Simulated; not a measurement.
Geometry (Å), basis def2-TZVP:
```xyz
3

O      0.02613     0.40186     0.02500
H     -0.74716    -0.14030    -0.03864
H      0.77361    -0.17699    -0.01118
```

Output of a run of the program:

```
WARN dft: RAYON_NUM_THREADS=1 ignored (pool sized by the plan → 1); use --threads N
Functional definition: B3LYP
integrals: 0.00 GiB planned
239 factors; their error is unknown
mean field: 0.08 GiB planned
mean field evaluation 1: about -2072.5493 eV, gradient 1.5e1 eV
mean field evaluation 2: about -2072.4833 eV, gradient 1.5e1 eV
mean field evaluation 4: about -2073.2004 eV, gradient 1.7e-1 eV
mean field evaluation 8: about -2073.1978 eV, gradient 2.0e-2 eV
mean field evaluation 16: about -2073.1978 eV, gradient 3.4e-6 eV
mean field -2073.19778925 eV, -76.1886134911 hartree, gradient 3.4e-6 eV, S^2 2.001867; 0 other end points of the search recorded, 0 dependent functions left out
the calculation of the forces begins
reference -2073.19797951 eV, -76.1886204831 hartree; 6, 4 occupied and 37, 39 virtual orbitals, 239 factors
relax step   1: F+E_penalty+E_count = -2073.21340222 eV  Δ(F+E_penalty+E_count) = +0.000e0 eV  max|allowed force component| = 6.718e0 eV/Å  Δτ_max = 0.0000 Å  (28 SCF iters, accepted)
these checks for a lower state are left out or cut short: starts, cluster_reference, orbital_swaps, neighbouring_geometries, increment
integrals: 0.00 GiB planned
239 factors; their error is unknown
mean field: 0.08 GiB planned
mean field -2073.87153253 eV, -76.2133730997 hartree, gradient 9.6e-6 eV, S^2 2.002011; 0 other end points of the search recorded, 0 dependent functions left out
the calculation of the forces begins
reference -2073.87173490 eV, -76.2133805367 hartree; 6, 4 occupied and 37, 39 virtual orbitals, 239 factors
relax step   2: F+E_penalty+E_count = -2073.88715498 eV  Δ(F+E_penalty+E_count) = -6.738e-1 eV  max|allowed force component| = 2.808e0 eV/Å  Δτ_max = 0.0711 Å  (30 SCF iters, accepted)
these checks for a lower state are left out or cut short: starts, cluster_reference, orbital_swaps, neighbouring_geometries, increment
integrals: 0.00 GiB planned
239 factors; their error is unknown
mean field: 0.08 GiB planned
mean field evaluation 32: about -2074.1802 eV, gradient 6.2e-6 eV
mean field -2074.18017733 eV, -76.2247155870 hartree, gradient 6.2e-6 eV, S^2 2.002534; 0 other end points of the search recorded, 0 dependent functions left out
the calculation of the forces begins
reference -2074.18038151 eV, -76.2247230904 hartree; 6, 4 occupied and 37, 39 virtual orbitals, 239 factors
relax step   3: F+E_penalty+E_count = -2074.19592578 eV  Δ(F+E_penalty+E_count) = -3.088e-1 eV  max|allowed force component| = 8.441e-1 eV/Å  Δτ_max = 0.1456 Å  (37 SCF iters, accepted)
these checks for a lower state are left out or cut short: starts, cluster_reference, orbital_swaps, neighbouring_geometries, increment
integrals: 0.00 GiB planned
239 factors; their error is unknown
mean field: 0.08 GiB planned
mean field -2074.26360919 eV, -76.2277816513 hartree, gradient 2.3e-5 eV, S^2 2.005170; 0 other end points of the search recorded, 0 dependent functions left out
the calculation of the forces begins
reference -2074.26377706 eV, -76.2277878206 hartree; 6, 4 occupied and 37, 39 virtual orbitals, 239 factors
relax step   4: F+E_penalty+E_count = -2074.28227794 eV  Δ(F+E_penalty+E_count) = -8.635e-2 eV  max|allowed force component| = 5.272e-1 eV/Å  Δτ_max = 0.1926 Å  (50 SCF iters, accepted)
these checks for a lower state are left out or cut short: starts, cluster_reference, orbital_swaps, neighbouring_geometries, increment
integrals: 0.00 GiB planned
239 factors; their error is unknown
mean field: 0.08 GiB planned
mean field -2074.27318893 eV, -76.2281337005 hartree, gradient 1.1e-5 eV, S^2 2.004241; 0 other end points of the search recorded, 0 dependent functions left out
the calculation of the forces begins
reference -2074.27336448 eV, -76.2281401517 hartree; 6, 4 occupied and 37, 39 virtual orbitals, 239 factors
relax step   5: F+E_penalty+E_count = -2074.28920220 eV  Δ(F+E_penalty+E_count) = -6.924e-3 eV  max|allowed force component| = 6.811e-1 eV/Å  Δτ_max = 0.0987 Å  (41 SCF iters, accepted)
these checks for a lower state are left out or cut short: starts, cluster_reference, orbital_swaps, neighbouring_geometries, increment
integrals: 0.00 GiB planned
239 factors; their error is unknown
[...]
integrals: 0.00 GiB planned
239 factors; their error is unknown
mean field: 0.08 GiB planned
mean field -2075.43184169 eV, -76.2707134038 hartree, gradient 2.7e-6 eV, S^2 2.002994; 0 other end points of the search recorded, 0 dependent functions left out
the calculation of the forces begins
reference -2075.43200459 eV, -76.2707193905 hartree; 6, 4 occupied and 37, 39 virtual orbitals, 239 factors
relax step  69: F+E_penalty+E_count = -2075.44991801 eV  Δ(F+E_penalty+E_count) = -2.002e-4 eV  max|allowed force component| = 1.826e-1 eV/Å  Δτ_max = 0.0470 Å  (40 SCF iters, accepted)
these checks for a lower state are left out or cut short: starts, cluster_reference, orbital_swaps, neighbouring_geometries, increment
integrals: 0.00 GiB planned
239 factors; their error is unknown
mean field: 0.08 GiB planned
mean field evaluation 832: about -2075.4335 eV, gradient 2.4e-3 eV
mean field -2075.43352519 eV, -76.2707752714 hartree, gradient 3.9e-6 eV, S^2 2.002982; 0 other end points of the search recorded, 0 dependent functions left out
the calculation of the forces begins
reference -2075.43368674 eV, -76.2707812083 hartree; 6, 4 occupied and 37, 39 virtual orbitals, 239 factors
relax step  70: F+E_penalty+E_count = -2075.45168516 eV  Δ(F+E_penalty+E_count) = -1.767e-3 eV  max|allowed force component| = 1.096e-2 eV/Å  Δτ_max = 0.0722 Å  (40 SCF iters, accepted)
these checks for a lower state are left out or cut short: starts, cluster_reference, orbital_swaps, neighbouring_geometries, increment
integrals: 0.00 GiB planned
239 factors; their error is unknown
mean field: 0.08 GiB planned
mean field -2075.43368454 eV, -76.2707811275 hartree, gradient 2.6e-6 eV, S^2 2.002987; 0 other end points of the search recorded, 0 dependent functions left out
the calculation of the forces begins
reference -2075.43384609 eV, -76.2707870641 hartree; 6, 4 occupied and 37, 39 virtual orbitals, 239 factors
relax step  71: F+E_penalty+E_count = -2075.45184698 eV  Δ(F+E_penalty+E_count) = -1.618e-4 eV  max|allowed force component| = 1.903e-2 eV/Å  Δτ_max = 0.0139 Å  (41 SCF iters, accepted)
these checks for a lower state are left out or cut short: starts, cluster_reference, orbital_swaps, neighbouring_geometries, increment
integrals: 0.00 GiB planned
239 factors; their error is unknown
mean field: 0.08 GiB planned
mean field -2075.43247661 eV, -76.2707367369 hartree, gradient 3.7e-6 eV, S^2 2.003084; 0 other end points of the search recorded, 0 dependent functions left out
the calculation of the forces begins
reference -2075.43264025 eV, -76.2707427505 hartree; 6, 4 occupied and 37, 39 virtual orbitals, 239 factors
relax step  72: F+E_penalty+E_count = -2075.45068903 eV  Δ(F+E_penalty+E_count) = +1.158e-3 eV  max|allowed force component| = 3.524e-1 eV/Å  Δτ_max = 0.0726 Å  (40 SCF iters, rejected (line search))
these checks for a lower state are left out or cut short: starts, cluster_reference, orbital_swaps, neighbouring_geometries, increment
integrals: 0.00 GiB planned
239 factors; their error is unknown
mean field: 0.08 GiB planned
mean field evaluation 864: about -2075.4194 eV, gradient 1.6e0 eV
mean field -2075.43402259 eV, -76.2707935504 hartree, gradient 2.6e-6 eV, S^2 2.002997; 0 other end points of the search recorded, 0 dependent functions left out
the calculation of the forces begins
reference -2075.43418469 eV, -76.2707995074 hartree; 6, 4 occupied and 37, 39 virtual orbitals, 239 factors
relax step  73: F+E_penalty+E_count = -2075.45221723 eV  Δ(F+E_penalty+E_count) = -3.703e-4 eV  max|allowed force component| = 1.036e-2 eV/Å  Δτ_max = 0.0363 Å  (41 SCF iters, accepted)
these checks for a lower state are left out or cut short: starts, cluster_reference, orbital_swaps, neighbouring_geometries, increment
integrals: 0.00 GiB planned
239 factors; their error is unknown
mean field: 0.08 GiB planned
mean field -2075.43192076 eV, -76.2707163096 hartree, gradient 4.0e-6 eV, S^2 2.003105; 0 other end points of the search recorded, 0 dependent functions left out
the calculation of the forces begins
reference -2075.43208692 eV, -76.2707224158 hartree; 6, 4 occupied and 37, 39 virtual orbitals, 239 factors
relax step  74: F+E_penalty+E_count = -2075.45014088 eV  Δ(F+E_penalty+E_count) = +2.076e-3 eV  max|allowed force component| = 4.298e-1 eV/Å  Δτ_max = 0.0792 Å  (44 SCF iters, rejected (line search))
these checks for a lower state are left out or cut short: starts, cluster_reference, orbital_swaps, neighbouring_geometries, increment
integrals: 0.00 GiB planned
239 factors; their error is unknown
mean field: 0.08 GiB planned
mean field evaluation 896: about -2075.4343 eV, gradient 4.0e-5 eV
mean field -2075.43425254 eV, -76.2708020010 hartree, gradient 2.6e-6 eV, S^2 2.003004; 0 other end points of the search recorded, 0 dependent functions left out
the calculation of the forces begins
reference -2075.43441611 eV, -76.2708080123 hartree; 6, 4 occupied and 37, 39 virtual orbitals, 239 factors
relax step  75: F+E_penalty+E_count = -2075.45246979 eV  Δ(F+E_penalty+E_count) = -2.526e-4 eV  max|allowed force component| = 3.535e-3 eV/Å  Δτ_max = 0.0353 Å  (42 SCF iters, accepted)
these checks for a lower state are left out or cut short: starts, cluster_reference, orbital_swaps, neighbouring_geometries, increment
integrals: 0.00 GiB planned
239 factors; their error is unknown
mean field: 0.08 GiB planned
mean field -2075.43419812 eV, -76.2708000010 hartree, gradient 2.6e-6 eV, S^2 2.003035; 0 other end points of the search recorded, 0 dependent functions left out
the calculation of the forces begins
reference -2075.43436396 eV, -76.2708060956 hartree; 6, 4 occupied and 37, 39 virtual orbitals, 239 factors
relax step  76: F+E_penalty+E_count = -2075.45242059 eV  Δ(F+E_penalty+E_count) = +4.919e-5 eV  max|allowed force component| = 1.244e-1 eV/Å  Δτ_max = 0.0396 Å  (45 SCF iters, rejected (line search))
these checks for a lower state are left out or cut short: starts, cluster_reference, orbital_swaps, neighbouring_geometries, increment
integrals: 0.00 GiB planned
239 factors; their error is unknown
mean field: 0.08 GiB planned
mean field -2075.43432780 eV, -76.2708047666 hartree, gradient 2.6e-6 eV, S^2 2.003012; 0 other end points of the search recorded, 0 dependent functions left out
the calculation of the forces begins
reference -2075.43449243 eV, -76.2708108168 hartree; 6, 4 occupied and 37, 39 virtual orbitals, 239 factors
relax step  77: F+E_penalty+E_count = -2075.45255769 eV  Δ(F+E_penalty+E_count) = -8.790e-5 eV  max|allowed force component| = 1.811e-2 eV/Å  Δτ_max = 0.0195 Å  (44 SCF iters, accepted)
these checks for a lower state are left out or cut short: starts, cluster_reference, orbital_swaps, neighbouring_geometries, increment
integrals: 0.00 GiB planned
239 factors; their error is unknown
mean field: 0.08 GiB planned
mean field evaluation 928: about -2075.4344 eV, gradient 2.3e-3 eV
mean field -2075.43435474 eV, -76.2708057568 hartree, gradient 7.0e-12 eV, S^2 2.003021; 0 other end points of the search recorded, 0 dependent functions left out
the calculation of the forces begins
reference -2075.43452052 eV, -76.2708118491 hartree; 6, 4 occupied and 37, 39 virtual orbitals, 239 factors
relax step  78: F+E_penalty+E_count = -2075.45259142 eV  Δ(F+E_penalty+E_count) = -3.373e-5 eV  max|allowed force component| = 4.851e-2 eV/Å  Δτ_max = 0.0196 Å  (85 SCF iters, accepted)
these checks for a lower state are left out or cut short: starts, cluster_reference, orbital_swaps, neighbouring_geometries, increment
integrals: 0.00 GiB planned
239 factors; their error is unknown
mean field: 0.08 GiB planned
mean field -2075.43438243 eV, -76.2708067745 hartree, gradient 5.2e-12 eV, S^2 2.003017; 0 other end points of the search recorded, 0 dependent functions left out
the calculation of the forces begins
reference -2075.43454838 eV, -76.2708128727 hartree; 6, 4 occupied and 37, 39 virtual orbitals, 239 factors
relax step  79: F+E_penalty+E_count = -2075.45262014 eV  Δ(F+E_penalty+E_count) = -2.872e-5 eV  max|allowed force component| = 2.512e-2 eV/Å  Δτ_max = 0.0029 Å  (90 SCF iters, accepted)
these checks for a lower state are left out or cut short: starts, cluster_reference, orbital_swaps, neighbouring_geometries, increment
integrals: 0.00 GiB planned
239 factors; their error is unknown
mean field: 0.08 GiB planned
mean field evaluation 960: about -2075.4344 eV, gradient 4.0e-5 eV
mean field -2075.43441512 eV, -76.2708079758 hartree, gradient 2.6e-6 eV, S^2 2.003009; 0 other end points of the search recorded, 0 dependent functions left out
the calculation of the forces begins
reference -2075.43458155 eV, -76.2708140918 hartree; 6, 4 occupied and 37, 39 virtual orbitals, 239 factors
relax step  80: F+E_penalty+E_count = -2075.45264241 eV  Δ(F+E_penalty+E_count) = -2.227e-5 eV  max|allowed force component| = 7.797e-4 eV/Å  Δτ_max = 0.0083 Å  (44 SCF iters, accepted)
integrals: 0.00 GiB planned
239 factors; their error is unknown
mean field: 0.08 GiB planned
mean field evaluation 992: about -2075.4344 eV, gradient 1.3e-5 eV
mean field evaluation 1024: about -2075.4344 eV, gradient 1.2e-3 eV
mean field -2075.43441512 eV, -76.2708079758 hartree, gradient 2.6e-6 eV, S^2 2.003009; 3 other end points of the search recorded, 0 dependent functions left out
the calculation of the forces begins
reference -2075.43458155 eV, -76.2708140918 hartree; 6, 4 occupied and 37, 39 virtual orbitals, 239 factors
Total energy: -2075.45280883 eV, -76.2714839322 hartree
Atom 0 at     1.248586     0.489982     0.057491 Å, force     0.000238    -0.000492    -0.000039 eV/Å
Atom 1 at    -1.534414    -0.534881    -0.089484 Å, force    -0.000007    -0.000288    -0.000026 eV/Å
Atom 2 at     0.338405     0.129466     0.007179 Å, force    -0.000230     0.000780     0.000064 eV/Å
Dipole moment:    -0.372275    -0.145840    -0.020435 e Å
```

Problem. Write an input that produces this run.

Solution. One answer among several that fit: 
Input:
```yaml
crystal:
  periodic: [false, false, false]
  atoms:
    - {symbol: O, position_ang: [0.02612703, 0.40185873, 0.02499840]}
    - {symbol: H, position_ang: [-0.74715711, -0.14029793, -0.03863688]}
    - {symbol: H, position_ang: [0.77360723, -0.17699300, -0.01117548]}
basis:
  gaussian:
    orbitals: def2-TZVP
hamiltonian:
  xc: b3lyp
  dispersion: d3bj
magnetization: {spin_polarized: true, initial_magnetization: 2}
relax: {f_tol: 0.002, max_steps: 150}
```
